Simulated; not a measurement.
Job for the program: R-PBE0/def2-TZVPPD on SiH4 (SMILES [SiH4]) with ghost functions, monomers drawn apart or pushed together. Files ending in .json are basis or fitting sets from the Basis Set Exchange.

Input:
```yaml
crystal:
  periodic: [false, false, false]
  atoms:
    - {symbol: Si, position_ang: [0.11359857, 0.08073255, 0.20799973]}
    - {symbol: H, position_ang: [0.29234672, 1.46290707, -0.28733657]}
    - {symbol: H, position_ang: [-1.16901549, -0.02107690, 0.94080026]}
    - {symbol: H, position_ang: [1.22275424, -0.26374169, 1.12646178]}
    - {symbol: H, position_ang: [0.10614619, -0.86436804, -0.93038835]}
basis:
  gaussian:
    orbitals: def2-TZVPPD.json
    ghost_atoms:
      - {symbol: O, position_ang: [-0.35011015, -1.31516677, 4.45143522]}
      - {symbol: C, position_ang: [-0.23276814, -0.16322435, 4.39433750]}
      - {symbol: O, position_ang: [-0.11537233, 0.98927171, 4.33784186]}
hamiltonian:
  xc: {name: PBE0}
scf: {lower_state_search: off}
```

The log:

```
WARN dft: RAYON_NUM_THREADS=1 ignored (pool sized by the plan → 1); use --threads N
Functional definition: PBE0
these checks for a lower state are left out or cut short: stability, starts, cluster_reference, orbital_swaps, neighbouring_geometries, increment
integrals: 0.13 GiB planned
1078 factors; their error is unknown
mean field: 1.08 GiB planned
mean field evaluation 1: about -7938.8142 eV, gradient 8.9e0 eV
mean field evaluation 2: about -7939.0423 eV, gradient 4.0e0 eV
mean field evaluation 4: about -7939.0895 eV, gradient 8.5e-2 eV
mean field evaluation 8: about -7939.1037 eV, gradient 4.8e-4 eV
mean field -7939.10370701 eV, -291.7566799149 hartree, gradient 4.2e-6 eV, S^2 0.000000; 0 other end points of the search recorded, 0 dependent functions left out
reference -7939.10373481 eV, -291.7566809365 hartree; 9, 9 occupied and 224, 224 virtual orbitals, 1078 factors
Total energy: -7939.10373481 eV, -291.7566809365 hartree
Checks for a lower state left out: stability, starts, cluster_reference, orbital_swaps, neighbouring_geometries, increment
```

The calculation finished and met its thresholds.

Cost: very roughly 2.0 core-seconds.
